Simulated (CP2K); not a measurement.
# C2H3Cl2F (1,1-dichloro-1-fluoroethane): B3LYP/6-31G(d) (spherical functions), part 2 of 2

CP2K 2026.2.

## (3) The doublet cation, same level

Input file molecule.xyz:

```xyz
8

C     -0.133500    -0.505900     0.646300
C      0.199400     0.391300    -0.511300
F      1.523600     0.643200    -0.537400
Cl    -0.232400    -0.372700    -2.055900
Cl    -0.641100     1.950200    -0.373000
H      0.163400    -0.011800     1.572000
H      0.414900    -1.442000     0.535900
H     -1.202100    -0.709300     0.667600
```

Input file calc.inp:

```
&GLOBAL
    PROJECT_NAME calc
    RUN_TYPE ENERGY
    PRINT_LEVEL MEDIUM
&END GLOBAL

&FORCE_EVAL
    METHOD QUICKSTEP
    &DFT
        BASIS_SET_FILE_NAME ./6_31gs.basis
        POTENTIAL_FILE_NAME POTENTIAL
        CHARGE 1
        MULTIPLICITY 2
        UKS T
        &QS
            METHOD GAPW
            EPS_DEFAULT 1.0E-10
        &END QS
        &MGRID
            CUTOFF 280
            REL_CUTOFF 50
            NGRIDS 4
        &END MGRID
        &POISSON
            PERIODIC NONE
            POISSON_SOLVER MULTIPOLE
        &END POISSON
        &SCF
            SCF_GUESS ATOMIC
            EPS_SCF 1.0E-06
            MAX_SCF 40
            &OT
                MINIMIZER DIIS
                PRECONDITIONER FULL_ALL
            &END OT
            &OUTER_SCF
                EPS_SCF 1.0E-06
                MAX_SCF 8
            &END OUTER_SCF
        &END SCF
        &XC
            &XC_FUNCTIONAL
                &HYB_GGA_XC_B3LYP
                &END HYB_GGA_XC_B3LYP
            &END XC_FUNCTIONAL
            &HF
                FRACTION 0.2
                &SCREENING
                    EPS_SCHWARZ 1.0E-10
                &END SCREENING
                &MEMORY
                    MAX_MEMORY 1050
                &END MEMORY
            &END HF
        &END XC
        &PRINT
            &MOMENTS
                PERIODIC F
                REFERENCE COM
                MAX_MOMENT 1
            &END MOMENTS
            &MO_CUBES
                NLUMO 3
                NHOMO -1
                WRITE_CUBE F
            &END MO_CUBES
            &LOWDIN ON
            &END LOWDIN
            &HIRSHFELD OFF
            &END HIRSHFELD
        &END PRINT
    &END DFT
    &SUBSYS
        &CELL
            ABC 9.7 10.4 10.6
            PERIODIC NONE
        &END CELL
        &TOPOLOGY
            COORD_FILE_NAME molecule.xyz
            COORD_FILE_FORMAT XYZ
            &CENTER_COORDINATES
            &END CENTER_COORDINATES
        &END TOPOLOGY
        &KIND C
            BASIS_SET 6-31Gs
            POTENTIAL ALL
            LEBEDEV_GRID 194
            RADIAL_GRID 100
        &END KIND
        &KIND F
            BASIS_SET 6-31Gs
            POTENTIAL ALL
            LEBEDEV_GRID 194
            RADIAL_GRID 100
        &END KIND
        &KIND Cl
            BASIS_SET 6-31Gs
            POTENTIAL ALL
            LEBEDEV_GRID 194
            RADIAL_GRID 100
        &END KIND
        &KIND H
            BASIS_SET 6-31Gs
            POTENTIAL ALL
            LEBEDEV_GRID 194
            RADIAL_GRID 100
        &END KIND
    &END SUBSYS
&END FORCE_EVAL
```

Run with:

```console
$ OMP_NUM_THREADS=1 cp2k.psmp -i calc.inp > calc.out 2>&1
```

The program printed:

```text
CP2K| version string:                                       CP2K version 2026.2
 CP2K| Input file name                                                  calc.inp

 GLOBAL| Basis set file name                                      ./6_31gs.basis
 GLOBAL| Potential file name                                           POTENTIAL
 GLOBAL| Coordinate file name                                       molecule.xyz
 GLOBAL| Method name                                                        CP2K
 GLOBAL| Project name                                                       calc
 GLOBAL| Run type                                                         ENERGY
 GLOBAL| FFT library                                                       FFTW3
 GLOBAL| Diagonalization library                                       ScaLAPACK
 GLOBAL| Global print level                                               MEDIUM
 GLOBAL| Total number of message passing processes                             1
 GLOBAL| Number of threads for this process                                    1
 GLOBAL| CPU model name                                                  UNKNOWN

 CELL| Volume [angstrom^3]:                                          1069.328000
 CELL| Vector a [angstrom]:       9.700     0.000     0.000   |a| =     9.700000
 CELL| Vector b [angstrom]:       0.000    10.400     0.000   |b| =    10.400000
 CELL| Vector c [angstrom]:       0.000     0.000    10.600   |c| =    10.600000
 CELL| Angle (b,c), alpha [degree]:                                    90.000000
 CELL| Angle (a,c), beta  [degree]:                                    90.000000
 CELL| Angle (a,b), gamma [degree]:                                    90.000000
 CELL| Numerically orthorhombic:                                             YES
 CELL| Periodicity                                                          NONE

 GENERATE|  Preliminary Number of Bonds generated:                             0
 GENERATE|  Achieved consistency in connectivity generation.

 PW_GRID| Information for grid number                                          1
 PW_GRID| Cutoff [a.u.]                                                     28.3
 PW_GRID| spherical cutoff:                                                   NO
 PW_GRID|   Bounds   1              0      49                Points:          50
 PW_GRID|   Bounds   2              0      49                Points:          50
 PW_GRID|   Bounds   3              0      49                Points:          50
 PW_GRID| Volume element (a.u.^3)  0.5773E-01     Volume (a.u.^3)      7216.1831
 PW_GRID| Grid span                                                    HALFSPACE

 DFT| Spin unrestricted (spin-polarized) Kohn-Sham calculation               UKS
 DFT| Multiplicity                                                             2
 DFT| Number of spin states                                                    2
 DFT| Charge                                                                   1
 DFT| Self-interaction correction (SIC)                                       NO
 DFT| Cutoffs: density                                              1.000000E-10
 DFT|          gradient                                             1.000000E-10
 DFT|          tau                                                  1.000000E-10
 DFT|          cutoff_smoothing_range                               0.000000E+00
 DFT| XC density smoothing                                                  NONE
 DFT| XC derivatives                                                          PW

 FUNCTIONAL| HYB_GGA_XC_B3LYP:
 FUNCTIONAL| {scale=1.000, spin-polarized}

[... 277 lines left out ...]
  Decoupling Energy:                                               0.1004943783
[... 4 lines left out ...]
  Decoupling Energy:                                               0.0968844836
[... 3 lines left out ...]
  Decoupling Energy:                                               0.0957369046
[... 3 lines left out ...]
  Decoupling Energy:                                               0.0942444495
[... 3 lines left out ...]
  Decoupling Energy:                                               0.0928295495
[... 3 lines left out ...]
  Decoupling Energy:                                               0.0924926389
[... 3 lines left out ...]
  Decoupling Energy:                                               0.0926854486
[... 3 lines left out ...]
  Decoupling Energy:                                               0.0926147277
[... 3 lines left out ...]
  Decoupling Energy:                                               0.0925527105
[... 3 lines left out ...]
  Decoupling Energy:                                               0.0924813890
[... 3 lines left out ...]
  Decoupling Energy:                                               0.0924534608
[... 3 lines left out ...]
  Decoupling Energy:                                               0.0924729582
[... 3 lines left out ...]
  Decoupling Energy:                                               0.0924751992
[... 3 lines left out ...]
  Decoupling Energy:                                               0.0924768005
[... 3 lines left out ...]
  Decoupling Energy:                                               0.0924756396
[... 3 lines left out ...]
  Decoupling Energy:                                               0.0924742446
[... 3 lines left out ...]
  Decoupling Energy:                                               0.0924727066
[... 3 lines left out ...]
  Decoupling Energy:                                               0.0924710957
[... 3 lines left out ...]
  Decoupling Energy:                                               0.0924694644
[... 3 lines left out ...]
  Decoupling Energy:                                               0.0924678511
[... 15 lines left out ...]
  Core Hamiltonian energy:                                   -548.60607141091884
[... 1 line left out ...]
  Exchange-correlation energy:                                -12.37832090614534
[... 5 lines left out ...]
  Total energy:                                             -1097.21867255987490
[... 14 lines left out ...]
  Step     Update method      Time    Convergence         Total energy    Change
[... 3 lines left out ...]
  Decoupling Energy:                                               0.0926504827
[... 3 lines left out ...]
  Decoupling Energy:                                               0.0928514301
[... 3 lines left out ...]
  Decoupling Energy:                                               0.0927445591
[... 3 lines left out ...]
  Decoupling Energy:                                               0.0927022662
[... 3 lines left out ...]
  Decoupling Energy:                                               0.0926471229
[... 3 lines left out ...]
  Decoupling Energy:                                               0.0926569217
[... 3 lines left out ...]
  Decoupling Energy:                                               0.0926613768
[... 3 lines left out ...]
  Decoupling Energy:                                               0.0926631737
[... 3 lines left out ...]
  Decoupling Energy:                                               0.0926607854
[... 3 lines left out ...]
  Decoupling Energy:                                               0.0926615349
[... 3 lines left out ...]
  Decoupling Energy:                                               0.0926631590
[... 3 lines left out ...]
  Decoupling Energy:                                               0.0926630690
[... 3 lines left out ...]
  Decoupling Energy:                                               0.0926630085
[... 3 lines left out ...]
  Decoupling Energy:                                               0.0926623524
[... 3 lines left out ...]
  Decoupling Energy:                                               0.0926616993
[... 3 lines left out ...]
  Decoupling Energy:                                               0.0926609659
[... 3 lines left out ...]
  Decoupling Energy:                                               0.0926608912
[... 3 lines left out ...]
  Decoupling Energy:                                               0.0926608534
[... 4 lines left out ...]
  *** SCF run converged in    37 steps ***
[... 8 lines left out ...]
  Overlap energy of the core charge distribution:               0.00000280762942
  Self energy of the core charge distribution:               -564.70515759292732
  Core Hamiltonian energy:                                   -549.20624131713555
  Hartree energy:                                             137.76921685311291
  Exchange-correlation energy:                                -12.38268273894602
  Hartree-Fock Exchange energy:                               -15.24755396956711

  GAPW| Exc from hard and soft atomic rho1:                   -51.01443373940726
  GAPW| local Eh = 1 center integrals:                        -43.04161774733833

  Total energy:                                             -1097.82846744457925

  outer SCF iter =    2 RMS gradient =   0.78E-06 energy =      -1097.8284674446
  outer SCF loop converged in   2 iterations or   77 steps

  Integrated spin density:                                          1.0000053417
  Integrated absolute spin density:                                 1.0659330892
  Ideal and single determinant S**2 :                    0.750000       0.753767

 !-----------------------------------------------------------------------------!
                     Mulliken Population Analysis

 #  Atom  Element  Kind  Atomic population (alpha,beta) Net charge  Spin moment
       1     C        1         3.246918     3.234542    -0.481460     0.012376
       2     C        1         2.940990     2.980408     0.078601    -0.039418
       3     F        2         4.606561     4.599831    -0.206392     0.006730
[... 4 lines of this table left out ...]
       8     H        4         0.382692     0.383198     0.234110    -0.000506
 # Total charge and spin       29.000000    28.000000     1.000000     1.000000

 !-----------------------------------------------------------------------------!

 LOWDIN POPULATION ANALYSIS

 #  Atom  Element  Kind  Atomic population (alpha,beta) Net charge  Spin moment
       1     C        1         3.192629     3.180528    -0.373156     0.012101
       2     C        1         2.997346     3.020179    -0.017525    -0.022833
       3     F        2         4.529255     4.522884    -0.052139     0.006370
[... 4 lines of this table left out ...]
       8     H        4         0.410395     0.410815     0.178790    -0.000420
 # Total charge and spin       29.000000    28.000000     1.000000     1.000000

 ELECTRIC/MAGNETIC MOMENTS
  Reference Point [Bohr]              8.83135199     10.39007449      8.98776378
  Charges
    Electronic=    -57.00000000    Core=    58.00000000    Total=     1.00000000
  Dipoles are based on the traditional operator.
  Dipole moment [Debye]
    X= -0.1605295E+01 Y= -0.9762569E+00 Z=  0.9588022E+00  Total=      2.1093484

  Eigenvalues of the occupied subspace spin            1
 ---------------------------------------------
    -101.83847735   -101.83837674    -24.94273186    -10.62288171
     -10.40079518     -9.76914184     -9.76902472     -7.53309107
      -7.53298530     -7.52812812     -7.52801921     -7.51866988
      -7.51856120     -1.46999373     -1.18363195     -1.12244929
      -0.98483551     -0.85883583     -0.77295289     -0.76544307
      -0.72344193     -0.65555303     -0.64738426     -0.62946620
      -0.62228972     -0.60074881     -0.59256509     -0.58280457
      -0.58180672
 Fermi Energy [eV] :  -15.831766

  Eigenvalues of the occupied subspace spin            2
 ---------------------------------------------
    -101.83450669   -101.83441008    -24.94252522    -10.62333419
     -10.40057410     -9.76541954     -9.76530849     -7.52707444
      -7.52697787     -7.51947313     -7.51936923     -7.51641282
      -7.51630683     -1.46950320     -1.16732739     -1.09773617
      -0.97954543     -0.85343234     -0.76625679     -0.75890708
      -0.72156830     -0.64349725     -0.63290650     -0.61060524
      -0.61058112     -0.58386353     -0.57487552     -0.56783796
 Fermi Energy [eV] :  -15.451657

  Using OT eigensolver for additional unoccupied orbitals spin            1
  Lowest Eigenvalues of the unoccupied subspace spin            1
 -----------------------------------------------------
 OT| Eigensolver reached convergence in 203 iterations
      -0.26329607     -0.21256403     -0.10933660

  Using OT eigensolver for additional unoccupied orbitals spin            2
  Lowest Eigenvalues of the unoccupied subspace spin            2
 -----------------------------------------------------
 OT| Eigensolver reached convergence in 191 iterations
      -0.50410232     -0.25556728     -0.20744451

 HOMO - LUMO gap [eV] :    8.667116
 HOMO - LUMO gap [eV] :    1.734335

 ENERGY| Total FORCE_EVAL ( QS ) energy [hartree]          -1097.828467444579246

 MEMORY| Estimated peak process memory [MiB]                                 765

 -------------------------------------------------------------------------------
 ----                             MULTIGRID INFO                            ----
 -------------------------------------------------------------------------------
 count for grid        1:          14163          cutoff [a.u.]          140.00
 count for grid        2:           1228          cutoff [a.u.]           46.67
 count for grid        3:            335          cutoff [a.u.]           15.56
 count for grid        4:             20          cutoff [a.u.]            5.19
 total gridlevel count  :          15746

 -------------------------------------------------------------------------------
 -                                                                             -
 -                                T I M I N G                                  -
 -                                                                             -
 -------------------------------------------------------------------------------
 SUBROUTINE                       CALLS  ASD         SELF TIME        TOTAL TIME
                                MAXIMUM       AVERAGE  MAXIMUM  AVERAGE  MAXIMUM
 CP2K                                 1  1.0    0.015    0.015  216.123  216.123
 qs_energies                          1  2.0    0.000    0.000  215.757  215.757
 scf_env_do_scf                       1  3.0    0.000    0.000  213.829  213.829
 scf_env_do_scf_inner_loop           77  4.0    0.006    0.006  203.863  203.863
 qs_ks_update_qs_env                 79  5.0    0.001    0.001  197.908  197.908
 rebuild_ks_matrix                   77  6.0    0.000    0.000  197.901  197.901
 qs_ks_build_kohn_sham_matrix        77  7.0    0.012    0.012  197.901  197.901
 qs_vxc_create                       77  8.0    0.001    0.001  101.215  101.215
 xc_vxc_pw_create                    77  9.0    0.890    0.890  101.214  101.214
 xc_functional_eval                1309 10.1    0.009    0.009   81.822   81.822
 libxc_lsd_eval                    1309 11.1   81.790   81.790   81.813   81.813
 xc_rho_set_and_dset_create          77 10.0    0.867    0.867   74.741   74.741
 calculate_vxc_atom                  77  8.0    4.185    4.185   61.725   61.725
 fft_wrap_pw1pw2                   2628 10.4    0.045    0.045   57.989   57.989
 fft_wrap_pw1pw2_140               1698 11.9    0.338    0.338   56.221   56.221
 -------------------------------------------------------------------------------

 -------------------------------------------------------------------------------
```

Wall time 3.6 min (1 thread of Arm Neoverse V1, shared host); peak memory 0.75 GiB.

## (4) What came out

This closing draws on all 2 parts.

At B3LYP/6-31G* (spherical functions):

```
                                          quantity           value
                    singlet C2H3Cl2F: total energy  -1098.23627 Eh
                   singlet C2H3Cl2F: dipole moment          2.05 D
                     singlet C2H3Cl2F: HOMO energy        -8.46 eV
                     singlet C2H3Cl2F: LUMO energy        -0.30 eV
                   singlet C2H3Cl2F: HOMO–LUMO gap         8.16 eV
                      doublet cation: total energy  -1097.82847 Eh
doublet cation: HOMO energy (highest over α and β)       -15.45 eV
 doublet cation: LUMO energy (lowest over α and β)       -13.72 eV
                              doublet cation: ⟨S²⟩           0.754
vertical ionisation energy (to the doublet cation)       11.097 eV
```

In words: The vertical ionisation energy comes to 11.10 eV (1071 kJ/mol). −ε(HOMO) before ionisation, 8.46 eV, is 2.64 eV below this ionisation energy.
